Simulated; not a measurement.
One start relaxed at several levels (unnamed code in def2-TZVP; correlated levels with the program's default frozen cores; PBE unrestricted, r2SCAN unrestricted, B3LYP (VWN5) unrestricted, PBE0 unrestricted, CCSD(T) unrestricted): H2Si, multiplicity 1.

```xyz
3

Si     0.0000     0.5785     0.0204
H     -1.2244    -0.2805    -0.0047
H      1.2244    -0.2980    -0.0158
```
Charge 0, spin multiplicity 1.

CCSD(T) started from a stationary point reached with PBE0/def2-TZVP. Bonds are judged by distance (1.2 times the sum of covalent radii, 1.32 for bridging hydrogen, 1.5 where pieces are held stiffly; atoms across a flat four-ring of two O, N, S or halogen bridges, and doubly bridged s-block atoms, are not joined).

The multiplicity alone is fixed; the levels may sit in different spatial states.

```tsv
level	first stationary point	lowering from it (kcal/mol)	final structure	point group	Si–H bonds (Å)	lowest mode (cm⁻¹)	rough cost (core-s, shared machine)
PBE	minimum	0.0	same bonds	C2v	1.539	975	10
r2SCAN	minimum	0.0	same bonds	C2v	1.519	896	30
B3LYP (VWN5)	minimum	0.0	same bonds	C2v	1.524	1020	10
PBE0	minimum	0.0	same bonds	C2v	1.526	1010	10
CCSD(T)	minimum	0.0	same bonds	C2v	1.519	1034	50 (from a pre-relaxed start)
```

No other multiplicity that converged ends lower.
PBE, B3LYP (VWN5), PBE0: At the end point <S²> = 0.00.
r2SCAN: <S²> is 0.26 against 0.00 for a pure state.
CCSD(T): With <S²> = 0.43 for the reference, this M_S = 0 solution mixes singlet and triplet and is not a pure singlet.
CCSD(T): The T1 diagnostic is 0.113, a warning sign for a single-reference method.
